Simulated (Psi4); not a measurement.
Worked example: vertical energy of the quartet above the doublet of SiH2SCl (SMILES S[SiH]Cl)

SiH2SCl has 5 atoms, charge 0, and is taken as a doublet. As SMILES, `S[SiH]Cl`. The coordinates come from a PBE0-D4/def2-TZVP relaxation. This is one conformer, not always the lowest.

Both states at this one shape; open shells run unrestricted unless said. 1 Eh = 27.2114 eV.

```tsv
level	program	doublet SiH2SCl (Eh)	quartet SiH2SCl (Eh)
UHSE06/def2-SVPD	Psi4	-1148.406630	-1148.187477
UB2PLYP/def2-SVPD (density fitting for correlation), 15 core orbitals frozen	Psi4	-1148.356393	-1148.120030
```

Problem. Work out the vertical gap, second state less first, at each level.

Solution. 
1. UHSE06/def2-SVPD: -1148.187477 − (-1148.406630) = 0.219153 Eh = 5.96 eV.
2. UB2PLYP/def2-SVPD (density fitting for correlation): -1148.120030 − (-1148.356393) = 0.236363 Eh = 6.43 eV.

No measured value is set beside it here; the levels span 5.96 to 6.43 eV.

Cost: 4 timed runs behind this (inputs of 5 atoms) needed 15 to 72 s of wall time each, on one thread of Intel Xeon 6975P-C (Granite Rapids) or Intel Xeon at 2.6 GHz (Ice Lake). Launch command of the longest: `psi4 -i calc.dat -o calc.out -n 1`. The hosts were shared with other jobs.
